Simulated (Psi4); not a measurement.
# PH (SMILES [PH]) at UM06-2X/def2-TZVP (ints tolerance 1e-10, sweep point 5)

Aim: the vertical ionisation energy of PH at UM06-2X/def2-TZVP (ints tolerance 1e-10, sweep point 5), from 2 runs. 

The results are computed with Psi4 1.11.

4 further runs of the same task are left out: 4 set aside as unsound or not needed.

### 1 The molecule

The species is PH (2 atoms), meant as a triplet with charge 0. As SMILES, `[PH]`. Geometry: relaxed at PBE0-D4/def2-TZVP.

Bond lengths: P1–H2 1.428 Å.

### 2 A single-point energy at UM06-2X/def2-TZVP (ints tolerance 1e-10, sweep point 5)

Contents of input.inp:

```
memory 1600 mb

molecule m {
  0 3
  P      0.000000     0.000000    -0.014610
  H      0.000000     0.000000     1.413680
  symmetry c1
}

set reference uks
set puream true
set scf_type direct
set dft_radial_points 99
set dft_spherical_points 590
set ints_tolerance 1e-10
set maxiter 100

energy_value = energy('m06-2x/def2-TZVP')
```

On the command line:

```sh
$ psi4 -i input.inp -o input.out -n 1
```

input.out (excerpt; [...] marks lines left out):

```text
[...]
  Running in c1 symmetry.
[...]
  Nuclear repulsion =    5.557455530774563
[...]
  Multiplicity = 3
[...]
  Nalpha       = 9
  Nbeta        = 7
[...]
    Number of basis functions: 43
[...]
   @DF-UKS iter   1:  -341.84601957341471   -4.28966e-01   6.23382e-03 ADIIS/DIIS
[...]
   @UKS iter  10:  -341.86000135106485   -1.45484e-08   5.24327e-07 DIIS
[...]
   @S^2 Observed:                2.006927100E+00
[...]
    Orbital Energies [Eh]
    ---------------------
    Alpha Occupied:
       1A    -78.060505     2A     -6.870097     3A     -4.992325
       4A     -4.992325     5A     -4.982147     6A     -0.695324
       7A     -0.403018     8A     -0.301855     9A     -0.301855
    Alpha Virtual:
      10A      0.069402    11A      0.204148    12A      0.281576
      13A      0.281576    14A      0.289874    15A      0.292852
      16A      0.292852    17A      0.297933    18A      0.297933
      19A      0.462119    20A      0.594440    21A      1.213424
      22A      1.213428    23A      1.214956    24A      1.219811
      25A      1.219811    26A      1.224073    27A      1.224073
[...]
  @UKS Final Energy:  -341.86000135106485
   => Energetics <=
    Nuclear Repulsion Energy =              5.5574555307745630
    One-Electron Energy =                -483.3798082748562592
    Two-Electron Energy =                 147.1028725559491477
    DFT Exchange-Correlation Energy =     -11.1405211629323180
    Empirical Dispersion Energy =           0.0000000000000000
    VV10 Nonlocal Energy =                  0.0000000000000000
    Total Energy =                       -341.8600013510648523
[...]
 Multipole Moments:
 ------------------------------------------------------------------------------------
     Multipole            Electronic (a.u.)      Nuclear  (a.u.)        Total (a.u.)
 ------------------------------------------------------------------------------------
 L = 1.  Multiply by 2.5417464519 to convert [e a0] to [Debye]
 Dipole X            :         -0.0000000            0.0000000           -0.0000000
 Dipole Y            :         -0.0000000            0.0000000           -0.0000000
 Dipole Z            :         -1.1467525            1.3381952            0.1914427
 Magnitude           :                                                    0.1914427
[...]
```

Run time: 9.6 s. Hardware: 1 thread of AMD EPYC 7R43 (Zen 3), shared host; peak memory 0.54 GiB.

### 3 The doublet cation

Contents of job.dat:

```
memory 1.6 GB

molecule molecule1 {
  1 2
  P      0.000000     0.000000    -0.014610
  H      0.000000     0.000000     1.413680
  symmetry c1
}

set basis def2-TZVP
set reference uks
set puream true
set scf_type direct
set dft_radial_points 99
set dft_spherical_points 590
set ints_tolerance 1e-10
set maxiter 100

energy_value, wavefunction = energy('m06-2x', return_wfn=True)
```

On the command line:

```sh
$ psi4 -n 1 job.dat job.out
```

job.out (excerpt; [...] marks lines left out):

```text
[...]
  Running in c1 symmetry.
[...]
  Nuclear repulsion =    5.557455530774563
[...]
  Multiplicity = 2
[...]
  Nalpha       = 8
  Nbeta        = 7
[...]
    Number of basis functions: 43
[...]
   @DF-UKS iter   1:  -341.47148215178447   -5.44282e-02   5.23230e-03 DIIS/ADIIS
[...]
   @UKS iter   9:  -341.48900475775366   -8.14339e-09   2.78673e-07 DIIS
[...]
   @S^2 Observed:                7.537265061E-01
[...]
    Orbital Energies [Eh]
    ---------------------
    Alpha Occupied:
       1A    -78.454859     2A     -7.259629     3A     -5.380428
       4A     -5.375954     5A     -5.367782     6A     -1.013471
       7A     -0.713429     8A     -0.616674
    Alpha Virtual:
       9A     -0.436530    10A     -0.194961    11A     -0.039063
      12A      0.001055    13A      0.001329    14A      0.005668
      15A      0.012463    16A      0.031338    17A      0.040506
      18A      0.046919    19A      0.208068    20A      0.317734
      21A      0.896962    22A      0.901697    23A      0.905416
      24A      0.906108    25A      0.916663    26A      0.919674
[...]
  @UKS Final Energy:  -341.48900475775366
   => Energetics <=
    Nuclear Repulsion Energy =              5.5574555307745630
    One-Electron Energy =                -477.5331438080268072
    Two-Electron Energy =                 141.4828820446274733
    DFT Exchange-Correlation Energy =     -10.9961985251288805
    Empirical Dispersion Energy =           0.0000000000000000
    VV10 Nonlocal Energy =                  0.0000000000000000
    Total Energy =                       -341.4890047577536052
[...]
 Multipole Moments:
 ------------------------------------------------------------------------------------
     Multipole            Electronic (a.u.)      Nuclear  (a.u.)        Total (a.u.)
 ------------------------------------------------------------------------------------
 L = 1.  Multiply by 2.5417464519 to convert [e a0] to [Debye]
 Dipole X            :         -0.0000000            0.0000000           -0.0000000
 Dipole Y            :          0.0000000            0.0000000            0.0000000
 Dipole Z            :         -0.9901258            1.3381952            0.3480694
 Magnitude           :                                                    0.3480694
[...]
```

Wall time 9 s (1 thread of AMD EPYC 7R43 (Zen 3), shared host); peak memory 0.54 GiB.

### 4 Results

At UM06-2X/def2-TZVP (ints tolerance 1e-10, sweep point 5):

| quantity | value |
| --- | --- |
| triplet PH: total energy | -341.86000 Eh |
| triplet PH: dipole moment | 0.49 D |
| triplet PH: HOMO energy (highest over α and β) | -8.21 eV |
| triplet PH: LUMO energy (lowest over α and β) | -2.43 eV |
| triplet PH: ⟨S²⟩ | 2.007 |
| doublet cation: total energy | -341.48900 Eh |
| doublet cation: HOMO energy (highest over α and β) | -16.78 eV |
| doublet cation: LUMO energy (lowest over α and β) | -11.88 eV |
| doublet cation: ⟨S²⟩ | 0.754 |
| vertical ionisation energy (to the doublet cation) | 10.095 eV |

In words: The vertical ionisation energy comes to 10.10 eV (974 kJ/mol).
